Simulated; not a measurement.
Consider the formal exchange of groups at a C–C bond: `CC#CCCC` + `C=CC(C)=O` → `C=C(C)C(C)=O` + `CC#CCC`.

Gas-phase electronic energies from the program, PBE0-D4/def2-TZVP geometries. CCSD(T)/CBS is the MP2 limit (def2-TZVPP, def2-QZVPP) plus CCSD(T) − MP2 in def2-TZVPP, frozen cores. Functionals use def2-TZVPP. B3LYP here is the variant with VWN-RPA as its local correlation; programs differ in this. One conformer a species, not always the lowest.

Q: Is it downhill or uphill in electronic energy at CCSD(T)/CBS, and by how much? (An estimate is asked.)

A: the program gave: Downhill: ΔE = -13.9 kJ/mol.

Q: What do these levels give: r2SCAN-D4, PBE0-D4, B3LYP-D4, ωB97M-V, r2SCAN, PBE0, HF/def2-TZVPP, CCSD(T)/def2-TZVPP, HF/def2-QZVPP, MP2/def2-QZVPP, SCS-MP2/def2-QZVPP, MP2/CBS(def2)? (Best estimate.)

A: The calculation gave: r2SCAN-D4 -17.3, PBE0-D4 -16.2, B3LYP-D4 -15.3, ωB97M-V -15.1, r2SCAN -17.3, PBE0 -15.9, HF/def2-TZVPP -11.7, CCSD(T)/def2-TZVPP -14.4, HF/def2-QZVPP -11.4, MP2/def2-QZVPP -15.6, SCS-MP2/def2-QZVPP -14.0, MP2/CBS(def2) -15.5 kJ/mol.

Largest T1 diagnostic among the species: 0.014.

Wall times of runs on species here: PBE0-D4/def2-TZVP vibrational analysis (3 runs), 1.9 to 2.7 min each. They ran on 2 to 4 threads of various AMD EPYC, Arm Neoverse and Intel Xeon processors, plus one NVIDIA H100 GPU for one of the runs. Shared hosts and GPUs; development build.
